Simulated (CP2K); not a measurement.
**C3H7F (2-fluoropropane): B3LYP/6-31G(d) (spherical functions)**

What is the energy change on altering one bond length of C3H7F (2-fluoropropane) at B3LYP/6-31G* (spherical functions)? 

The results are computed with CP2K 2026.2.

1 further run of the same task is left out (set aside as unsound or not needed).

### 1 Starting point

C3H7F: 11 atoms, total charge 0, spin state singlet. As SMILES, `CC(C)F`. The coordinates come from a PBE0-D4/def2-TZVP relaxation.

Bond lengths: C1–C2 1.508 Å, C2–C3 1.508 Å, C2–F4 1.396 Å, C1–H5 1.091 Å, C1–H6 1.092 Å, C1–H7 1.092 Å, C2–H8 1.096 Å, C3–H9 1.092 Å, C3–H10 1.091 Å, C3–H11 1.092 Å. Some angles: C1–C2–C3 113.9°, C1–C2–F4 108.3°, C3–C2–F4 108.3°, C1–C2–H8 110.1°, C3–C2–H8 110.1°, F4–C2–H8 105.9°, C2–C1–H5 110.6°, C2–C1–H6 110.3°, C2–C1–H7 110.4°, C2–C3–H9 110.4°.

### 2 A single-point energy at B3LYP/6-31G(d) (spherical functions)

Input file molecule.xyz:

```xyz
11

C     -0.234500     1.045100    -0.703000
C     -0.479600    -0.306600    -0.081300
C      0.626400    -0.766200     0.834700
F     -0.614100    -1.242400    -1.108400
H     -1.041900     1.303400    -1.390000
H     -0.180600     1.814100     0.071000
H      0.707700     1.043900    -1.256000
H     -1.436600    -0.307200     0.453700
H      1.578500    -0.788700     0.299400
H      0.417300    -1.766700     1.216600
H      0.722800    -0.085600     1.683800
```

Input file run.inp:

```
&GLOBAL
  PROJECT run
  RUN_TYPE ENERGY
  PRINT_LEVEL MEDIUM
&END GLOBAL

&FORCE_EVAL
  METHOD QS
  &DFT
    BASIS_SET_FILE_NAME ./6_31gs.basis
    POTENTIAL_FILE_NAME POTENTIAL
    &QS
      METHOD GAPW
      EPS_DEFAULT 1.0E-10
    &END QS
    &MGRID
      CUTOFF 280
      REL_CUTOFF 50
      NGRIDS 4
    &END MGRID
    &POISSON
      PERIODIC NONE
      POISSON_SOLVER MULTIPOLE
    &END POISSON
    &SCF
      SCF_GUESS ATOMIC
      EPS_SCF 1.0E-06
      MAX_SCF 30
      &OT
        MINIMIZER CG
        PRECONDITIONER FULL_ALL
      &END OT
      &OUTER_SCF
        EPS_SCF 1.0E-06
        MAX_SCF 5
      &END OUTER_SCF
    &END SCF
    &XC
      &XC_FUNCTIONAL
        &HYB_GGA_XC_B3LYP
        &END HYB_GGA_XC_B3LYP
      &END XC_FUNCTIONAL
      &HF
        FRACTION 0.2
        &SCREENING
          EPS_SCHWARZ 1.0E-10
        &END SCREENING
        &MEMORY
          MAX_MEMORY 1050
        &END MEMORY
      &END HF
    &END XC
    &PRINT
      &MOMENTS
        PERIODIC F
        REFERENCE COM
        MAX_MOMENT 1
      &END MOMENTS
      &MO_CUBES
        NLUMO 1
        NHOMO -1
        WRITE_CUBE F
      &END MO_CUBES
      &LOWDIN ON
      &END LOWDIN
      &HIRSHFELD OFF
      &END HIRSHFELD
    &END PRINT
  &END DFT
  &SUBSYS
    &CELL
      ABC 10 10.6 10.1
      PERIODIC NONE
    &END CELL
    &TOPOLOGY
      COORD_FILE_NAME molecule.xyz
      COORD_FILE_FORMAT XYZ
      &CENTER_COORDINATES
      &END CENTER_COORDINATES
    &END TOPOLOGY
    &KIND C
      BASIS_SET 6-31Gs
      POTENTIAL ALL
      LEBEDEV_GRID 194
      RADIAL_GRID 100
    &END KIND
    &KIND F
      BASIS_SET 6-31Gs
      POTENTIAL ALL
      LEBEDEV_GRID 194
      RADIAL_GRID 100
    &END KIND
    &KIND H
      BASIS_SET 6-31Gs
      POTENTIAL ALL
      LEBEDEV_GRID 194
      RADIAL_GRID 100
    &END KIND
  &END SUBSYS
&END FORCE_EVAL
```

On the command line:

```console
$ OMP_NUM_THREADS=1 cp2k.psmp -i run.inp -o run.out
```

The log of the run:

```text
CP2K| version string:                                       CP2K version 2026.2
[...]
 GLOBAL| Method name                                                        CP2K
[...]
 GLOBAL| Run type                                                         ENERGY
[...]
 DFT| Spin restricted Kohn-Sham (RKS) calculation                            RKS
 DFT| Multiplicity                                                             1
[...]
 DFT| Charge                                                                   0
[...]
 FUNCTIONAL| HYB_GGA_XC_B3LYP:
[...]
 QS| Method:                                                                GAPW
[...]
 QS| Density cutoff [a.u.]:                                                140.0
[...]
 QS| Relative density cutoff [a.u.]:                                        25.0
[...]
                             - Atoms:                                         11
[...]
                             - Spherical basis functions:                     70
[...]
 Number of electrons:                                                         34
[...]
     1 OT CG       0.15E+00    3.7     0.21555786      -211.0144110412 -2.11E+02
[...]
    22 OT CG       0.30E+00    1.7     0.00000092      -218.3735818073 -6.82E-10
  *** SCF run converged in    22 steps ***
[...]
  Overlap energy of the core charge distribution:               0.00000593803751
  Self energy of the core charge distribution:               -201.77494725403756
  Core Hamiltonian energy:                                    -22.83429893300265
  Hartree energy:                                              58.92336988260480
  Exchange-correlation energy:                                 -9.65327674097975
  Hartree-Fock Exchange energy:                                -5.63138625962602
[...]
                     Mulliken Population Analysis
 #  Atom  Element  Kind  Atomic population                           Net charge
       1     C        1          6.470228                             -0.470228
       2     C        1          5.730517                              0.269483
       3     C        1          6.470293                             -0.470293
       4     F        2          9.356660                             -0.356660
       5     H        3          0.841014                              0.158986
       6     H        3          0.857095                              0.142905
       7     H        3          0.845913                              0.154087
       8     H        3          0.884380                              0.115620
       9     H        3          0.845710                              0.154290
      10     H        3          0.841150                              0.158850
      11     H        3          0.857040                              0.142960
 # Total charge                             34.000000                  0.000000
[...]
  Dipole moment [Debye]
    X=  0.2744795E+00 Y=  0.1148361E+01 Z=  0.1198396E+01  Total=      1.6823274
[...]
 HOMO - LUMO gap [eV] :   11.134401
 ENERGY| Total FORCE_EVAL ( QS ) energy [hartree]           -218.373581807265339
[...]
```

Wall time 66 s (1 thread of AMD EPYC 9R14 (Zen 4), shared host); peak memory 0.67 GiB.

### 3 The distorted shape at the same level

Input file job.inp:

```
&GLOBAL
    PROJECT_NAME job
    RUN_TYPE ENERGY
    PRINT_LEVEL MEDIUM
&END GLOBAL

&FORCE_EVAL
    METHOD Quickstep
    &DFT
        BASIS_SET_FILE_NAME ./6_31gs.basis
        POTENTIAL_FILE_NAME POTENTIAL
        &QS
            METHOD GAPW
            EPS_DEFAULT 1.0E-10
        &END QS
        &MGRID
            CUTOFF 280
            REL_CUTOFF 50
            NGRIDS 4
        &END MGRID
        &POISSON
            PERIODIC NONE
            POISSON_SOLVER MULTIPOLE
        &END POISSON
        &SCF
            SCF_GUESS ATOMIC
            EPS_SCF 1.0E-06
            MAX_SCF 50
            &OT
                MINIMIZER DIIS
                PRECONDITIONER FULL_SINGLE_INVERSE
            &END OT
            &OUTER_SCF
                EPS_SCF 1.0E-06
                MAX_SCF 8
            &END OUTER_SCF
        &END SCF
        &XC
            &XC_FUNCTIONAL
                &HYB_GGA_XC_B3LYP
                &END HYB_GGA_XC_B3LYP
            &END XC_FUNCTIONAL
            &HF
                FRACTION 0.2
                &SCREENING
                    EPS_SCHWARZ 1.0E-10
                &END SCREENING
                &MEMORY
                    MAX_MEMORY 1050
                &END MEMORY
            &END HF
        &END XC
        &PRINT
            &MOMENTS
                PERIODIC F
                REFERENCE COM
                MAX_MOMENT 1
            &END MOMENTS
            &MO_CUBES
                NLUMO 3
                NHOMO -1
                WRITE_CUBE F
            &END MO_CUBES
            &LOWDIN ON
            &END LOWDIN
            &HIRSHFELD OFF
            &END HIRSHFELD
        &END PRINT
    &END DFT
    &SUBSYS
        &CELL
            ABC 10 10.6 10.1
            PERIODIC NONE
        &END CELL
        &COORD
            UNIT bohr
            C     -0.7102611     1.9752929    -1.1716982
            C     -1.1734330    -0.5790499     0.0031445
            C      0.9166041    -1.4475680     1.7341336
            F     -1.4276012    -2.3474556    -1.9377932
            H     -2.2360260     2.4634092    -2.4699401
            H     -0.6084049     3.4284923     0.2909498
            H      1.3373592     1.9726851    -2.3734960
            H     -2.9819009    -0.5801837     1.0141480
            H      2.7158123    -1.4900868     0.7225632
            H      0.5214624    -3.3382390     2.4558200
            H      1.0987737    -0.1614204     3.3387001
        &END COORD
        &TOPOLOGY
            &CENTER_COORDINATES
            &END CENTER_COORDINATES
        &END TOPOLOGY
        &KIND C
            BASIS_SET 6-31Gs
            POTENTIAL ALL
            LEBEDEV_GRID 194
            RADIAL_GRID 100
        &END KIND
        &KIND F
            BASIS_SET 6-31Gs
            POTENTIAL ALL
            LEBEDEV_GRID 194
            RADIAL_GRID 100
        &END KIND
        &KIND H
            BASIS_SET 6-31Gs
            POTENTIAL ALL
            LEBEDEV_GRID 194
            RADIAL_GRID 100
        &END KIND
    &END SUBSYS
&END FORCE_EVAL
```

On the command line:

```console
$ OMP_NUM_THREADS=1 cp2k.psmp -i job.inp -o job.out
```

The log of the run, shortened:

```text
CP2K| version string:                                       CP2K version 2026.2
[...]
 GLOBAL| Method name                                                        CP2K
[...]
 GLOBAL| Run type                                                         ENERGY
[...]
 DFT| Spin restricted Kohn-Sham (RKS) calculation                            RKS
 DFT| Multiplicity                                                             1
[...]
 DFT| Charge                                                                   0
[...]
 FUNCTIONAL| HYB_GGA_XC_B3LYP:
[...]
 QS| Method:                                                                GAPW
[...]
 QS| Density cutoff [a.u.]:                                                140.0
[...]
 QS| Relative density cutoff [a.u.]:                                        25.0
[...]
                             - Atoms:                                         11
[...]
                             - Spherical basis functions:                     70
[...]
 Number of electrons:                                                         34
[...]
     1 OT DIIS     0.80E-01    3.8     0.58051541      -211.4172327110 -2.11E+02
[...]
     4 OT DIIS     0.80E-01    1.7     0.00000070      -218.3619981041 -1.72E-11
  *** SCF run converged in     4 steps ***
[...]
  Overlap energy of the core charge distribution:               0.00000512426285
  Self energy of the core charge distribution:               -201.77494725403756
  Core Hamiltonian energy:                                    -22.97173562725439
  Hartree energy:                                              59.03679551240402
  Exchange-correlation energy:                                 -9.61439818083033
  Hartree-Fock Exchange energy:                                -5.62003535786364
[...]
                     Mulliken Population Analysis
 #  Atom  Element  Kind  Atomic population                           Net charge
       1     C        1          6.452414                             -0.452414
       2     C        1          5.723364                              0.276636
       3     C        1          6.469028                             -0.469028
       4     F        2          9.355771                             -0.355771
[...]
  Dipole moment [Debye]
    X=  0.1617049E+00 Y=  0.1127495E+01 Z=  0.1272870E+01  Total=      1.7080957
[...]
 HOMO - LUMO gap [eV] :   10.969667
 ENERGY| Total FORCE_EVAL ( QS ) energy [hartree]           -218.361998104132596
[...]
```

It took 3 min on 1 thread of AMD EPYC 9R14 (Zen 4), shared host; peak memory 0.67 GiB.

### 4 Results

At B3LYP/6-31G* (spherical functions):

```
                                                         quantity          value
                                        first shape: total energy  -218.37358 Eh
                                       first shape: dipole moment         1.68 D
                                         first shape: HOMO energy       -8.57 eV
                                         first shape: LUMO energy        2.57 eV
                                       first shape: HOMO–LUMO gap       11.13 eV
                                    distorted shape: total energy  -218.36200 Eh
                                   distorted shape: dipole moment         1.71 D
                                     distorted shape: HOMO energy       -8.56 eV
                                     distorted shape: LUMO energy        2.41 eV
                                   distorted shape: HOMO–LUMO gap       10.97 eV
energy change with the C1–H7 bond stretched from 1.092 to 1.256 Å       0.315 eV
```

In words: With the C1–H7 bond stretched from 1.092 to 1.256 Å the energy rises by 0.32 eV (30.4 kJ/mol). The first shape isn't relaxed at this level, so the change isn't measured from a minimum.
